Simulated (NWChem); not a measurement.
# PO2 (phosphorus dioxide) at CASSCF(3,3)/x2c-SVPall (DKH2)

What is the energy change on altering one bond length of PO2 (phosphorus dioxide) at CASSCF(3,3)/x2c-SVPall (DKH2)? 

Program for the calculation: NWChem 7.3.0.

1 further run of the same task is left out (it didn't finish).

### Step 1. The structure to begin with

PO2: 3 atoms, total charge 0, spin state doublet. SMILES: `[O]P=O`. The shape is that of a GFN2-xTB optimisation.

Bond lengths: O1–P2 1.464 Å, P2–O3 1.464 Å. Angles: O1–P2–O3 123.4°.

### Step 2. A single-point energy at CASSCF(3,3)/x2c-SVPall (DKH2)

work.nw reads:

```
start work
title "phosphorus dioxide"
memory 2200 mb
geometry noautosym nocenter noautoz
O     0.331710    1.226310    0.317670
P    -0.403940    0.077030   -0.212130
O     0.072230   -1.303340   -0.105540
end
basis spherical bse
O library x2c-SVPall
P library x2c-SVPall
end
relativistic
douglas-kroll dkh
end
scf
doublet
rohf
maxiter 60
print medium
end
mcscf
active 3
actelec 3
multiplicity 2
maxiter 30
end
task mcscf
```

The run is started by

```console
$ nwchem work.nw > work.out
```

Standard output:

```text
[...]
     --- Warning:    2 Hessian diagonals < 0.05 ---
[...]
     --- Warning:   29 Hessian diagonals < 0.05 ---
[...]
     --- Warning:    3 Hessian diagonals < 0.05 ---
[...]
     --- Warning:    3 Hessian diagonals < 0.05 ---
[...]
     --- Warning:    3 Hessian diagonals < 0.05 ---
[...]
     --- Warning:    2 Hessian diagonals < 0.05 ---
[...]
       Total MCSCF energy =   -491.107394168182
[...]
```

It took 71 s on 1 thread of AMD EPYC 9R45 (Zen 5), shared host; peak memory 0.1 GiB.

### Step 3. The distorted shape, same level

o2p.nw reads:

```
start o2p
title "O2P"
memory total 2200 mb

geometry units angstroms noautosym nocenter noautoz
  O        0.515622       1.513630       0.450120
  P       -0.403940       0.077030      -0.212130
  O        0.072230      -1.303340      -0.105540
end

basis spherical bse
  O library x2c-SVPall
  P library x2c-SVPall
end

relativistic
  douglas-kroll dkh
end

scf
  doublet
  rohf
  maxiter 60
end

mcscf
  active 3
  actelec 3
  multiplicity 2
  maxiter 30
end

task mcscf energy
```

The run is started by

```console
$ nwchem o2p.nw > o2p.out
```

Standard output:

```text
[...]
     --- Warning:    4 Hessian diagonals < 0.05 ---
[...]
     --- Warning:    2 Hessian diagonals < 0.05 ---
     --- Conjugacy reset ---
[...]
     --- Warning:    2 Hessian diagonals < 0.05 ---
[...]
     --- Warning:    2 Hessian diagonals < 0.05 ---
[...]
     --- Warning:    2 Hessian diagonals < 0.05 ---
[...]
     --- Warning:    2 Hessian diagonals < 0.05 ---
[...]
       Total MCSCF energy =   -491.083537707980
[...]
```

Run time: 14 s. Hardware: 1 thread of AMD EPYC 9R45 (Zen 5), shared host; peak memory 0.1 GiB.

### Step 4. Outcome

Level: CASSCF(3,3)/x2c-SVPall (DKH2).

| quantity | value |
| --- | --- |
| first shape: total energy | -491.10739 Eh |
| first shape: dipole moment (of the density that the program reports) | 2.82 D |
| distorted shape: total energy | -491.08354 Eh |
| distorted shape: dipole moment (of the density that the program reports) | 1.86 D |
| energy change with the O1–P2 bond stretched from 1.464 to 1.830 Å | 0.649 eV |

With the O1–P2 bond stretched from 1.464 to 1.830 Å the energy rises by 0.65 eV (62.6 kJ/mol). The first shape isn't relaxed at this level, so the change isn't measured from a minimum.
